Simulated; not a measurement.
System: rock-salt SrS. Method: rVV10 (PAW).

Settings: plane-wave cutoff 520 eV, 10×10×10 k mesh, Fermi–Dirac smearing 0.01 eV, scalar-relativistic PAW data made under PBE.

Cell (relaxed at this level):

```cif
data_SSr
_chemical_formula_sum 'Sr1 S1'
_space_group_name_H-M_alt 'P 1'
_space_group_IT_number 1
_cell_length_a 4.27636
_cell_length_b 4.27636
_cell_length_c 4.27636
_cell_angle_alpha 60.000
_cell_angle_beta 60.000
_cell_angle_gamma 60.000
loop_
_space_group_symop_operation_xyz
  'x, y, z'
loop_
_atom_site_label
_atom_site_type_symbol
_atom_site_fract_x
_atom_site_fract_y
_atom_site_fract_z
_atom_site_occupancy
Sr1 Sr 0.00000 0.00000 0.00000 1
S1 S 0.50000 0.50000 0.50000 1
```

Q: Give the computed Γ–Γ gap, smallest direct gap on the k points sampled and band gap.

A: 
Γ–Γ gap: 3.46 eV
smallest direct gap on the k points sampled: 2.88 eV
band gap: 2.42 eV

Spin–orbit coupling is not included.

The result took around 40 core-seconds (rough).
